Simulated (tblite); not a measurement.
Compound: C4H10NO (doublet state).
Atom-mapped SMILES: `[CH3:1][CH2:2][N:3]([O:4])[CH2:5][CH3:6]` (hydrogens: H7, H8, H9 on C1; H10, H11 on C2; H12, H13 on C5; H14, H15, H16 on C6)

Cartesian coordinates in Å at the GFN2-xTB level; atoms count from 1:
```
atom  x, y, z in Å
C1     1.882    0.466    0.389
C2     1.071   -0.120   -0.769
N3     0.012   -0.979   -0.298
O4     0.307   -2.080    0.276
C5    -1.362   -0.555   -0.378
C6    -1.682    0.590    0.587
H7     2.231   -0.345    1.023
H8     2.740    1.010    0.004
H9     1.276    1.141    0.989
H10    0.632    0.670   -1.380
H11    1.740   -0.727   -1.389
H12   -1.974   -1.425   -0.133
H13   -1.578   -0.241   -1.406
H14   -2.745    0.815    0.544
H15   -1.128    1.488    0.326
H16   -1.430    0.301    1.604
```

Calculated harmonic vibrations of the isolated species, GFN2-xTB (tblite), most abundant isotopes, no scaling. Against measured fundamentals such values can be off by several per cent, at times by over 20. One conformer, not necessarily the lowest. Open shells enter through the occupations alone, without spin polarisation, and single modes of such species can be off by tens of per cent.

Harmonic wavenumbers (cm⁻¹): 64.8, 78.0, 137.1, 198.6, 229.5, 298.9, 390.5, 440.6, 500.1, 787.4, 817.5, 838.9, 972.8, 1031.2, 1059.0, 1074.9, 1080.0, 1137.3, 1200.4, 1238.5, 1271.0, 1307.3, 1312.3, 1395.3, 1398.8, 1441.0, 1448.6, 1460.7, 1482.3, 1489.1, 1496.6, 1498.1, 2911.9, 2931.8, 2979.0, 2994.6, 3041.5, 3044.9, 3045.4, 3046.1, 3051.2, 3052.7.

A = 4528, B = 2869, C = 2160 MHz; mass 88.076 u (most abundant isotopes); point group C1, symmetry number 1; spin multiplicity 2.

Task: Zero-point energy?

Result: Half the sum of the wavenumbers: 30338 cm⁻¹ = 362.92 kJ/mol.

Task: Give the ideal-gas entropy at 298.15 K and 1 bar in the rigid-rotor, harmonic-oscillator model (classical rotation).

Result: Translation 164.71, rotation 112.30, vibration 85.15, spin (R ln 2) 5.76: S = 367.9 J/(mol K).

Task: And Cp and H(298.15 K) − H(0)?

Result: Cp = 119.93 J/(mol K), of which vibrations give 86.67 (their classical limit is 42 R = 349.2); H(298.15 K) − H(0) = 23.26 kJ/mol without the zero-point energy, 13.35 from vibrations.

Task: Blend soft modes into free rotors: weight 1/[1 + (100 cm⁻¹/ν̃)⁴] for the oscillator and the rest for a rotor with moment μB/(μ + B), μ = h/(8π²ν), B = 10⁻⁴⁴ kg m². What vibrational entropy results?

Result: 78.75 J/(mol K) in place of 85.15, which changes −T·S at 298.15 K by +1.91 kJ/mol.

Task: What must be added to the electronic energy to get the Gibbs energy at 298.15 K and 1 bar?

Result: ZPE + [H(298.15 K) − H(0)] − T·S = 362.92 + 23.26 − 109.70 = 276.48 kJ/mol.

Hindered rotation and anharmonicity are outside this model. Other conformers, if any are populated, would add a mixing term that is left out. The structure is chiral; the term R ln 2 for an equal mix with its mirror image is left out.

Timing: the GFN2-xTB harmonic vibrations run behind this (16 atoms in its input) took 0.38 s on one thread of Arm Neoverse V1. The host was shared with other jobs, which can slow a run.
